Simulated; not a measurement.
Reaction: C3H8O (SMILES CCCO) → C2H5 (SMILES [CH2]C, doublet) + CH3O (SMILES [CH2]O, doublet) (the C-C bond breaks)
Each species at its own B3LYP-D3(BJ)/def2-TZVP minimum, one conformer.

Quantity: bond dissociation energy (0 K, harmonic B3LYP-D3(BJ) zero-point energies), in kJ/mol. Open shells are spin-unrestricted; no spin-orbit coupling. CBS(X,Y): correlation extrapolated as X^-3, Hartree-Fock from the larger set. A bracket is a step between two methods taken in the basis named. The functionals are non-relativistic, so their misses hold any scalar relativity. Double hybrids freeze cores in their MP2 part. 'core' is core correlation in cc-pwCVTZ, 'X2C' scalar relativity in cc-pVTZ-DK, both at CCSD(T).

CCSD(T)/CBS(cc-pVTZ,cc-pVQZ) + [CCSDT(Q) - CCSD(T)]/cc-pVDZ + core + X2C gives 354.3 kJ/mol.

### Question
What does PBE/def2-TZVPD give here, and how do the other levels compare?

### Answer
PBE gives 328.1 kJ/mol, 26.2 kJ/mol below it. Differences of the others: B3LYP/def2-TZVPD -41.5; PBE0/def2-TZVPD -24.9; wB97M-V/def2-TZVPD -5.3; B2PLYP/def2-TZVPD -23.6; CCSD(T)/CBS(cc-pVTZ,cc-pVQZ) + core + X2C 0.5 kJ/mol. Nearer than PBE: PBE0/def2-TZVPD, wB97M-V/def2-TZVPD, B2PLYP/def2-TZVPD, CCSD(T)/CBS(cc-pVTZ,cc-pVQZ) + core + X2C.
